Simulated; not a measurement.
A nudged elastic band was laid between two geometries of C₅H₁₀ (15 atoms, charge 0, multiplicity 1).

Method: RKS PBE0-D4/STO-3G.

```yaml
movable_images: 7
climbing_image: yes
spring: 5.0 eV/Å²
optimiser: quadratic models (default)
start_path: IDPP
force_threshold: 0.03 eV/Å
iteration_limit: 60
end_points: relaxed
```

First end point:

```xyz
15
Properties=species:S:1:pos:R:3
C -1.021 -1.705 0.430
C -0.001 -0.570 0.512
C 1.091 -0.437 -0.538
C -0.040 0.578 -0.489
C 0.226 2.012 -0.034
H -1.944 -1.437 0.961
H -0.619 -2.622 0.882
H -1.274 -1.919 -0.616
H 0.290 -0.297 1.532
H 2.082 -0.118 -0.207
H 1.101 -1.153 -1.363
H -0.790 0.487 -1.283
H -0.695 2.476 0.347
H 0.596 2.623 -0.869
H 0.977 2.030 0.765
```

Last end point:

```xyz
15
Properties=species:S:1:pos:R:3
C -1.167 -1.588 0.498
C -0.136 -0.465 0.594
C 1.158 -0.538 -0.201
C 0.092 0.477 -0.582
C 0.324 1.968 -0.347
H -0.917 -2.406 1.188
H -1.201 -1.994 -0.520
H -2.170 -1.218 0.756
H -0.055 -0.009 1.587
H 2.071 -0.170 0.272
H 1.307 -1.396 -0.861
H -0.477 0.246 -1.490
H -0.632 2.502 -0.260
H 0.887 2.410 -1.181
H 0.894 2.129 0.577
```

Problem. Which bonds break or form, and what moves?

Solution. No bond is made or broken. The dihedral H8–C1–C2–C4 goes from 35 to -85°. The two ends are copies of one structure, up to a mirror image or an exchange of like atoms.

Problem. What energy profile does the band end with?

Solution. It converged. The highest image is number 4 of 0 to 8, 0.091 eV above the ends, which have the same energy within 2 meV. A vibrational analysis at the climbing image gives one clearly imaginary mode, 195i cm⁻¹: a first-order saddle point. Limits of this set-up: minimal basis.

```csv
image,path coordinate (Å),energy (eV),dihedral H8–C1–C2–C4 (°)
0,0.00,0.000,35
1,0.43,0.014,20
2,0.87,0.046,5
3,1.30,0.078,-10
4,1.74,0.091,-25
5,2.17,0.078,-40
6,2.61,0.045,-55
7,3.04,0.013,-70
8,3.48,0.000,-85
```

Problem. What is the geometry of the highest image?

Solution. 
```xyz
15
Properties=species:S:1:pos:R:3
C -1.134 -1.626 0.487
C -0.111 -0.482 0.580
C 1.167 -0.508 -0.248
C 0.076 0.496 -0.575
C 0.282 1.985 -0.302
H -1.586 -1.812 1.469
H -0.661 -2.558 0.150
H -1.941 -1.382 -0.216
H -0.005 -0.044 1.577
H 2.085 -0.140 0.215
H 1.312 -1.346 -0.934
H -0.512 0.278 -1.474
H -0.683 2.495 -0.176
H 0.815 2.464 -1.136
H 0.872 2.131 0.612
```

Problem. What are the harmonic wavenumbers there?

Solution. 195i, 190, 246, 296, 432, 455, 884, 896, 955, 997, 1053, 1094, 1164, 1205, 1228, 1255, 1279, 1299, 1310, 1355, 1465, 1570, 1589, 1602, 1664, 1693, 1695, 1699, 1703, 3355, 3361, 3442, 3489, 3498, 3522, 3525, 3535, 3540, 3596 cm⁻¹.

Run time: 93 s on 1 thread of Arm Neoverse V1 (shared host), peak memory 0.099 GiB.
